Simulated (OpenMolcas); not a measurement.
# C4H6O (SMILES C1=CCOC1) at FNO-MP2/aug-pcseg-1 (RICD fitting, virtual fraction 0.8)

Aim: a single-point energy of C4H6O. 

The results are computed with OpenMolcas 26.06.

5 further runs of the same task are left out: 5 set aside as unsound or not needed.

## 1. The molecule

C4H6O: 11 atoms, total charge 0, spin state singlet. SMILES: `C1=CCOC1`. The shape is that of a GFN2-xTB optimisation. This is one conformer, not always the lowest.

Bond lengths: C1–C2 1.320 Å, C2–C3 1.497 Å, C3–O4 1.420 Å, C1–C5 1.497 Å, O4–C5 1.420 Å, C1–H6 1.073 Å, C2–H7 1.074 Å, C3–H8 1.100 Å, C3–H9 1.099 Å, C5–H10 1.099 Å, C5–H11 1.100 Å. Some angles: C1–C2–C3 109.6°, C2–C1–C5 109.6°, C2–C3–O4 105.5°, C3–O4–C5 109.8°, C1–C5–O4 105.5°, C1–C2–H7 128.4°, C3–C2–H7 122.0°, C2–C1–H6 128.4°, C5–C1–H6 122.0°, C2–C3–H8 112.0°.

## 2. The energy at FNO-MP2/aug-pcseg-1 (RICD fitting, virtual fraction 0.8)

File job.input:

```
* C4H6O FNO-MP2
>>> EXPORT MOLCAS_PRINT=2
&GATEWAY
BasLib
$CurrDir
Coord
11
angstrom
C       -0.698350       0.813370      -0.310130
C       -0.779700       0.092380       0.793150
C        0.348380      -0.891100       0.833870
O        1.094050      -0.663870      -0.353380
C        0.491150       0.377710      -1.107870
H       -1.348670       1.600500      -0.641400
H       -1.511630       0.150920       1.576320
H       -0.010970      -1.930280       0.850340
H        0.996290      -0.740110       1.708850
H        1.214080       1.193580      -1.250810
H        0.205370      -0.003110      -2.098950
Basis
aug-pcseg-1
Group
NoSym
RICD
&SEWARD
&SCF
PrOrbitals
1 1
&MBPT2
FNOMP2
0.8
DoMP2
Frozen
5
```

The basis set aug-pcseg-1 is read from a file made from the Basis Set Exchange's data (not shown).

Command:

```
$ export MOLCAS_MEM=1860
$ pymolcas job.input > job.log
```

The log of the run:

```text
--- Start Module: gateway ---
[...]
--- Stop Module: gateway /rc=_RC_ALL_IS_WELL_ ---
[...]
      Basis functions          169
[...]
--- Start Module: scf ---
[...]
       Convergence after  11 Iterations
[...]
::    Total SCF energy                               -229.7395385911
[...]
      Total spin, S                                     0.0000000000
[...]
      Total electronic charge=   38.000000
      Total            charge=   -0.000000
[...]
      Dipole Moment (debye):
      Origin of the operator (angstrom)=    0.1339   -0.0805   -0.0428
                   X= -1.4475E+00               Y=  8.7562E-01               Z=  4.6544E-01           Total=  1.7546E+00
      Quadrupole Moment (debye*angstrom):
[...]
--- Stop Module: scf /rc=_RC_ALL_IS_WELL_ ---
[...]
--- Start Module: mbpt2 ---
[...]
WARNING!
Default frozen orbitals as non valence orbitals is overwritten by user input.
Default values:   5
[...]
       Reference weight ( Cref**2 )         =        0.80543
::    Total MBPT2 energy                             -230.4819939974
[...]
--- Stop Module: mbpt2 /rc=_RC_ALL_IS_WELL_ ---
[...]
```

Wall time 13 s (1 thread of Arm Neoverse V1, shared host); peak memory 0.13 GiB.

## 3. Outcome

Level: FNO-MP2/aug-pcseg-1 (RICD fitting, virtual fraction 0.8), 5 core orbitals frozen.

| quantity | value |
| --- | --- |
| total energy | -230.48199 Eh |
| dipole moment (mean-field density) | 1.75 D |
| HOMO energy (Hartree–Fock orbitals) | -9.60 eV |
| LUMO energy (Hartree–Fock orbitals) | 0.82 eV |
| HOMO–LUMO gap (Hartree–Fock orbitals) | 10.43 eV |
| correlation energy (5 core orbitals frozen) | -742.5 mEh |
